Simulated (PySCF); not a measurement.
# C5H8 (spiropentane) at M06-L/cc-pVDZ

Aim: the energy change on altering one bond length of C5H8 (spiropentane) at M06-L/cc-pVDZ, from 2 runs. Input form: a Python script.

Program for the calculation: PySCF 2.14.0.

**1. The molecule**

The species is C5H8 (13 atoms), meant as a singlet with charge 0. SMILES: `C1CC12CC2`. Geometry: relaxed at GFN2-xTB.

Bond lengths: C1–C2 1.514 Å, C1–C3 1.478 Å, C2–C3 1.478 Å, C3–C4 1.478 Å, C3–C5 1.478 Å, C4–C5 1.514 Å, C1–H6 1.081 Å, C1–H7 1.081 Å, C2–H8 1.081 Å, C2–H9 1.081 Å, C4–H10 1.081 Å, C4–H11 1.081 Å, C5–H12 1.081 Å, C5–H13 1.081 Å. Some angles: C1–C2–C3 59.2°, C2–C1–C3 59.2°, C1–C3–C2 61.6°, C1–C3–C4 137.6°, C1–C3–C5 137.6°, C2–C3–C4 137.5°, C2–C3–C5 137.5°, C4–C3–C5 61.6°, C3–C4–C5 59.2°, C3–C5–C4 59.2°.

**2. A single-point energy at M06-L/cc-pVDZ**

run.py reads:

```python
from pyscf import gto, dft

system = gto.Mole()
system.atom = '''
C   -0.633700   0.282750   1.305530
C   -1.021880  -0.941280   0.503550
C    0.000380   0.000530   0.000490
C    1.368010  -0.070480  -0.555690
C    0.288030   0.729290  -1.252960
H   -0.053790   0.139370   2.206240
H   -1.344250   1.094330   1.371890
H   -1.993700  -0.953040   0.030880
H   -0.703750  -1.909020   0.863870
H    1.693820  -0.993430  -1.013800
H    2.160250   0.469120  -0.056700
H   -0.112210   0.344250  -2.180120
H    0.352800   1.807610  -1.223180
'''
system.verbose = 3
system.charge = 0
system.basis = 'cc-pvdz'
system.max_memory = 1860
system.build()

mf = dft.RKS(system)
mf.xc = 'm06-l'
mf.conv_tol = 1e-10
mf.grids.level = 5
mf.kernel()
if not mf.converged:
    mf = mf.newton().run(mf.mo_coeff, mf.mo_occ)

etot = mf.e_tot
print('E(%s) = %.9f' % ('M06-L', etot))
```

Run with:

```sh
$ OMP_NUM_THREADS=1 python run.py
```

Output:

```text
converged SCF energy = -195.263374607264
E(M06-L) = -195.263374607
```

Wall time 59 s (1 thread of Intel Xeon at 2.70GHz, shared host); peak memory 0.64 GiB.

**3. The distorted shape**

job.py reads:

```python
from pyscf import gto, dft

molecule = gto.M(
    atom='''
C   -0.147793   0.288630   1.541864
C   -0.535973  -0.935400   0.739884
C    0.486287   0.006410   0.236824
C    1.853917  -0.064600  -0.319356
C    0.773937   0.735170  -1.016626
H    0.432117   0.145250   2.442574
H   -0.858343   1.100210   1.608224
H   -1.993700  -0.953040   0.030880
H   -0.217843  -1.903140   1.100204
H    2.179727  -0.987550  -0.777466
H    2.646157   0.475000   0.179634
H    0.373697   0.350130  -1.943786
H    0.838707   1.813490  -0.986846
''',
    max_memory=1860,
    charge=0,
    basis='cc-pvdz',
    verbose=3,
    spin=0,
)

mf = dft.RKS(molecule)
mf.xc = 'm06-l'
mf.grids.level = 5
mf.conv_tol = 1e-10
mf.kernel()
if not mf.converged:
    mf = mf.newton().run(mf.mo_coeff, mf.mo_occ)

etot = mf.e_tot
print('Final energy', etot)
```

Run with:

```sh
$ OMP_NUM_THREADS=1 python job.py
```

Output:

```text
converged SCF energy = -195.190487195264
Final energy -195.19048719526418
```

It took 69 s on 1 thread of Intel Xeon at 2.70GHz, shared host; peak memory 0.64 GiB.

**4. Results**

Level: M06-L/cc-pVDZ.

| quantity | value |
| --- | --- |
| first shape: total energy | -195.26337 Eh |
| first shape: dipole moment | 0.00 D |
| first shape: HOMO energy | -6.67 eV |
| first shape: LUMO energy | 1.99 eV |
| first shape: HOMO–LUMO gap | 8.66 eV |
| distorted shape: total energy | -195.19049 Eh |
| distorted shape: dipole moment | 0.71 D |
| distorted shape: HOMO energy | -6.72 eV |
| distorted shape: LUMO energy | -0.65 eV |
| distorted shape: HOMO–LUMO gap | 6.06 eV |
| energy change with the C2–H8 bond stretched from 1.081 to 1.621 Å | 1.983 eV |

**Reading.** With the C2–H8 bond stretched from 1.081 to 1.621 Å the energy rises by 1.98 eV (46 kcal/mol). The first shape isn't relaxed at this level, so the change isn't measured from a minimum.
